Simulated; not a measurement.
# C3H5FO2: molecular dynamics, part 2 of 2

Purpose: to follow the molecule's vibrations and see whether its bonds hold. The start is relaxed first. Runs: 192 steps of 0.5 fs at constant energy, with velocities drawn for 3000 K; 292 steps of 1 fs under a Langevin thermostat, set from 700 K to 1400 K by a schedule. SMILES of the start: O=CCOCF.

UKS B3LYP/STO-3G. The steps go on from the part before.

## (8) The log goes on: dynamics from the start

Output, continued, shortened:

```text
md step    88: t =    88.00 fs  T =   435.3 K (target 746.3 K)  F+E_penalty+E_count = -9866.29987232 eV  E_kin = 0.618922 eV  (31 SCF iters)
[...]
md step   116: t =   116.00 fs  T =   450.9 K (target 835.8 K)  F+E_penalty+E_count = -9866.13813062 eV  E_kin = 0.641168 eV  (31 SCF iters)
[...]
md step   144: t =   144.00 fs  T =   649.1 K (target 925.3 K)  F+E_penalty+E_count = -9866.28027731 eV  E_kin = 0.922868 eV  (33 SCF iters)
[...]
md step   172: t =   172.00 fs  T =   541.8 K (target 1014.8 K)  F+E_penalty+E_count = -9866.27458544 eV  E_kin = 0.770344 eV  (31 SCF iters)
[...]
md step   200: t =   200.00 fs  T =   558.8 K (target 1104.3 K)  F+E_penalty+E_count = -9866.37206148 eV  E_kin = 0.794591 eV  (32 SCF iters)
md step   201: t =   201.00 fs  T =   553.0 K (target 1107.5 K)  F+E_penalty+E_count = -9866.31889897 eV  E_kin = 0.786298 eV  (31 SCF iters)
md step   202: t =   202.00 fs  T =   519.5 K (target 1110.7 K)  F+E_penalty+E_count = -9866.24434832 eV  E_kin = 0.738672 eV  (31 SCF iters)
```

## (9) The output, continued: dynamics from the start

Output, continued, shortened:

```text
md step   203: t =   203.00 fs  T =   488.6 K (target 1113.9 K)  F+E_penalty+E_count = -9866.18693365 eV  E_kin = 0.694695 eV  (31 SCF iters)
[...]
md step   225: t =   225.00 fs  T =   438.9 K (target 1184.2 K)  F+E_penalty+E_count = -9866.10608535 eV  E_kin = 0.624098 eV  (31 SCF iters)
[...]
md step   247: t =   247.00 fs  T =   526.0 K (target 1254.6 K)  F+E_penalty+E_count = -9866.17127794 eV  E_kin = 0.747841 eV  (31 SCF iters)
[...]
md step   269: t =   269.00 fs  T =   454.6 K (target 1324.9 K)  F+E_penalty+E_count = -9865.79926947 eV  E_kin = 0.646348 eV  (33 SCF iters)
[...]
md step   291: t =   291.00 fs  T =   625.7 K (target 1395.2 K)  F+E_penalty+E_count = -9866.00708093 eV  E_kin = 0.889664 eV  (32 SCF iters)
[...]
md step   292: t =   292.00 fs  T =   591.8 K (target 1398.4 K)  F+E_penalty+E_count = -9865.90266766 eV  E_kin = 0.841433 eV  (30 SCF iters)
[...]
Atom 1 at     2.128459     0.165184     1.155079 Å, force     0.162054    -0.105329    -4.531849 eV/Å
Atom 2 at     0.655368     0.441331     1.338164 Å, force    -2.135395    -0.476741     1.666022 eV/Å
Atom 3 at    -0.269172    -0.512274     0.638189 Å, force     0.702964     0.483479     0.378391 eV/Å
Atom 4 at    -0.893383     0.116701    -0.539508 Å, force    -4.231157    -3.191785     2.855889 eV/Å
Atom 5 at    -2.171136     0.729900    -0.132066 Å, force     2.374679    -0.123784    -0.851598 eV/Å
Atom 6 at     2.685376     0.190410     2.046127 Å, force     1.727398     0.000702     2.665060 eV/Å
Atom 7 at     0.556959     0.263222     2.442116 Å, force    -0.801525     0.159150    -0.362843 eV/Å
Atom 8 at     0.373288     1.490882     1.149598 Å, force     0.136979     0.353754    -0.151494 eV/Å
Atom 9 at    -0.210540     0.646550    -1.113055 Å, force     2.002467     2.908163    -1.805981 eV/Å
Atom 10 at    -1.168216    -0.795511    -1.129776 Å, force    -0.128068     0.097147    -0.292754 eV/Å
Dipole moment:     0.070818     0.218678     0.133549 e Å
```

It took 15 min on 1 thread of an Arm CPU, shared host; peak memory 0.13 GiB.

## (10) The trajectory

One step in 21; energies are changes from step 0:

```
time (fs)  T (K)  potential energy change (meV/atom)
      0.0    636                                 0.0
     21.0    508                                24.4
     42.0    447                                31.0
     63.0    313                                42.8
     84.0    394                                38.8
    105.0    437                                46.5
    126.0    588                                38.0
    147.0    525                                48.8
    168.0    420                                72.0
    189.0    649                                43.3
    210.0    498                                54.0
    231.0    471                                57.8
    252.0    505                                58.8
    273.0    571                                72.0
    292.0    592                                76.5
```

time (fs), T (K) and a bar:
```
      0.0        636 ##############################
     13.0        510 ###################
     25.0        533 #####################
     38.0        395 ##########
     51.0        387 #########
     63.0        313 ###
     76.0        278 
     89.0        434 #############
    102.0        416 ############
    114.0        486 #################
    127.0        605 ###########################
    140.0        464 ################
    152.0        428 #############
    165.0        383 #########
    178.0        444 ##############
    190.0        563 ########################
    203.0        489 ##################
    216.0        529 #####################
    229.0        518 ####################
    241.0        513 ####################
    254.0        467 ################
    267.0        492 ##################
    279.0        536 ######################
    292.0        592 ##########################
```

## (11) Frames from the trajectory

Extended XYZ, with forces in eV/Å:

```xyz
11
time_fs=36.0 T=390 dE=0.4182
O     1.799   -1.071   -0.611    0.191   -0.158   -0.058
C     1.510   -0.659    0.531    0.132   -0.076   -0.202
C     0.056   -0.255    1.001   -1.339   -0.481   -0.385
O    -1.139   -0.362    0.021    1.185   -1.274    2.613
C    -1.036    0.507   -1.101   -0.617    2.032   -1.238
F    -1.082    1.909   -0.730    0.385   -1.441   -0.373
H     2.308   -0.428    1.330   -0.640   -0.237   -0.403
H    -0.243   -0.872    1.920    0.261    0.731   -1.139
H     0.224    0.790    1.307   -0.514    0.602    0.377
H    -0.187    0.262   -1.773    1.088    0.360    0.092
H    -1.923    0.289   -1.773   -0.130   -0.057    0.718
11
time_fs=73.0 T=445 dE=0.3062
O     1.990   -0.965   -0.439    0.332   -0.208   -0.715
C     1.607   -0.434    0.613   -1.295    0.069    0.659
C     0.056   -0.067    0.969    1.466    0.360   -0.893
O    -1.003   -0.542    0.105   -0.253    0.442   -1.806
C    -1.111    0.429   -1.093   -0.244   -1.281    1.561
F    -1.269    1.765   -0.687   -0.310   -0.511    0.059
H     2.294   -0.224    1.487   -0.054    0.134   -0.079
H    -0.100   -0.446    1.968   -0.395   -0.478    1.129
H    -0.045    1.018    0.977    0.401    1.145    0.492
H    -0.243    0.380   -1.776    0.754   -0.269   -0.176
H    -1.980   -0.046   -1.607   -0.401    0.597   -0.231
11
time_fs=110.0 T=462 dE=0.4953
O     2.082   -0.747   -0.385   -0.082    0.010   -1.208
C     1.623   -0.283    0.667   -0.895    0.264    1.806
C     0.106    0.176    1.000    0.134    0.408    0.065
O    -0.798   -0.635    0.197   -1.668    0.801   -1.903
C    -1.178    0.250   -1.016    0.274   -2.500   -0.206
F    -1.486    1.509   -0.578   -0.129    1.264    0.073
H     2.203   -0.345    1.618    0.491    0.255    0.413
H    -0.178   -0.117    2.033    0.765   -0.069    0.336
H    -0.107    1.301    0.955    0.484   -1.057   -0.424
H    -0.269    0.192   -1.700   -0.433    0.576    0.065
H    -2.086   -0.197   -1.587    1.059    0.048    0.983
11
time_fs=146.0 T=521 dE=0.5718
O     2.112   -0.486   -0.253    1.151   -0.929   -1.342
C     1.789   -0.078    0.868   -0.398    0.911   -0.435
C     0.280    0.201    1.115   -0.919   -3.014    1.748
O    -0.577   -0.738    0.200    1.045    1.128    1.568
C    -1.073    0.067   -0.926    0.593    2.631    1.920
F    -1.635    1.283   -0.389    0.335   -0.759   -0.752
H     2.547    0.248    1.631   -0.195   -0.113    0.456
H     0.080   -0.066    2.220   -0.225    0.061   -1.531
H     0.087    1.260    1.047   -0.598    1.255   -0.650
H    -0.278    0.309   -1.657    0.654    0.323   -0.312
H    -1.835   -0.468   -1.456   -1.441   -1.495   -0.670
11
time_fs=182.0 T=399 dE=0.7348
O     2.277   -0.352   -0.220    0.050   -0.331    0.691
C     1.895    0.023    0.919    0.983    1.498   -0.559
C     0.407    0.200    1.267   -1.742   -1.525   -2.453
O    -0.369   -0.772    0.304    0.832    1.685    1.133
C    -0.946   -0.008   -0.800    0.314    0.767   -0.842
F    -1.748    1.064   -0.267   -0.241   -1.377   -0.613
H     2.582    0.565    1.651   -0.005   -0.671   -0.095
H     0.084   -0.169    2.219    0.173   -0.510    1.761
H     0.135    1.284    1.242   -0.159   -0.293   -0.504
H    -0.175    0.590   -1.444   -0.500   -1.300    0.444
H    -1.445   -0.877   -1.445    0.296    2.057    1.038
11
time_fs=219.0 T=476 dE=0.5999
O     2.493   -0.273   -0.286   -0.343   -0.706   -1.410
C     1.960    0.095    0.767   -0.477    0.715    0.309
C     0.448    0.099    1.277    2.238    1.114   -0.644
O    -0.345   -0.681    0.433   -2.613   -1.917   -2.448
C    -0.845    0.156   -0.755    0.625   -2.297    1.899
F    -1.913    0.851   -0.295   -1.669    1.490    0.393
H     2.578    0.507    1.543    1.311    0.876    1.805
H     0.558   -0.332    2.270   -0.519   -0.707    0.880
H     0.114    1.138    1.415   -0.087    0.625    0.053
H    -0.022    0.786   -1.058    1.213    1.192   -0.881
H    -1.160   -0.533   -1.578    0.322   -0.384    0.046
11
time_fs=256.0 T=523 dE=0.7167
O     2.595   -0.161   -0.244   -0.128    0.192   -0.223
C     2.124    0.103    0.879    2.286   -0.885    1.878
C     0.639    0.206    1.312   -0.840    1.435    0.498
O    -0.356   -0.612    0.630   -0.841    1.160   -2.154
C    -0.973    0.098   -0.587    0.656    0.045   -1.536
F    -2.164    0.789   -0.315    0.094   -0.252    0.809
H     2.833    0.180    1.865   -1.221    0.143   -1.951
H     0.574   -0.164    2.354    0.252    0.287    0.291
H     0.428    1.324    1.302   -0.271   -0.794    0.207
H    -0.369    0.864   -1.284    0.023   -1.571    1.919
H    -1.205   -0.787   -1.259   -0.010    0.240    0.263
11
time_fs=292.0 T=592 dE=0.8419
O     2.644   -0.049    0.023    0.190   -0.105    0.431
C     2.128    0.165    1.155    0.162   -0.105   -4.532
C     0.655    0.441    1.338   -2.135   -0.477    1.666
O    -0.269   -0.512    0.638    0.703    0.483    0.378
C    -0.893    0.117   -0.539   -4.231   -3.192    2.856
F    -2.171    0.730   -0.132    2.375   -0.124   -0.852
H     2.685    0.190    2.046    1.727    0.001    2.665
H     0.557    0.263    2.442   -0.801    0.159   -0.363
H     0.373    1.491    1.150    0.137    0.354   -0.151
H    -0.210    0.647   -1.113    2.002    2.908   -1.806
H    -1.168   -0.795   -1.130   -0.128    0.097   -0.293
```

Reading of run 2. The set-point goes from 700 to 1400 K in 292 fs, and the last tenth of the run averages 549 K. Such a rate, of order 10^15 K/s, is far beyond any furnace or quench, and the atoms lag the set-point. No bond forms or breaks.

## (12) Results

The summary covers parts 1 to 2.

| quantity | value |
| --- | --- |
| relaxation of the start | 8 moves, 0.951 eV lower |
| run 1: length | 192 steps of 0.5 fs |
| run 1: temperature, first and last step | 3000 and 1787 K |
| run 1: temperature, second half | mean 1466 K, from 782 to 1997 K |
| run 1: potential energy, second half | +163 meV/atom from this run's first step |
| run 1: largest change of the total energy | 1.64 meV/atom |
| run 1: bonds formed or broken | 0 |
| run 2: length | 292 steps of 1 fs |
| run 2: temperature, first and last step | 636 and 592 K |
| run 2: temperature, second half | mean 506 K, from 310 to 746 K |
| run 2: potential energy, second half | +61 meV/atom from this run's first step |
| run 2: bonds formed or broken | 0 |

What this shows: Mean temperatures of the second halves: 1466 K, 506 K. No bond formed or broke in any run. Averages from a run of 292 fs with 11 atoms are rough. The nuclei move classically, without zero-point motion, which matters most for hydrogen. In so small a basis the energies are only a sketch.
